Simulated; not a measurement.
Reaction: H2O (oxidane, SMILES O) → H2O+ (parent SMILES O, doublet) + e-
Each species at its own B3LYP-D3(BJ)/def2-TZVP minimum.

Wanted: adiabatic ionisation energy (0 K, harmonic B3LYP-D3(BJ) zero-point energies), in eV. Radicals and triplets start from unrestricted determinants; spin-orbit coupling is neglected. CBS(X,Y): correlation extrapolated as X^-3, Hartree-Fock from the larger set (Q,5: extrapolated as (X+1)exp(-9√X)). A bracket is a step between two methods taken in the basis named. Functionals run without relativity, which enters their misses. 'core' is core correlation in cc-pwCVTZ, 'X2C' scalar relativity in cc-pVTZ-DK, both at CCSD(T). Full CI freezes restricted core orbitals, also for open shells; the composite that ends in it estimates full CI at the basis-set limit.

Measured: 12.62 eV (CCCBDB table in ASE).

Problem. What does PBE/def2-TZVPD give here, and how do the other levels compare?

Solution. PBE gives 12.56 eV, 0.06 eV below it. Errors of the others: r2SCAN/def2-TZVPD -0.25; B3LYP/def2-TZVPD -0.03; PBE0/def2-TZVPD -0.21; wB97M-V/def2-TZVPD -0.13; CCSD(T)/CBS(cc-pVQZ,cc-pV5Z) + core + X2C 0.01; CCSD(T)/CBS(cc-pVQZ,cc-pV5Z) + [CCSDT(Q) - CCSD(T)]/cc-pVQZ + [FCI - CCSDT(Q)]/cc-pVDZ + core + X2C 0.01 eV. Nearer than PBE: B3LYP/def2-TZVPD, CCSD(T)/CBS(cc-pVQZ,cc-pV5Z) + core + X2C, CCSD(T)/CBS(cc-pVQZ,cc-pV5Z) + [CCSDT(Q) - CCSD(T)]/cc-pVQZ + [FCI - CCSDT(Q)]/cc-pVDZ + core + X2C.
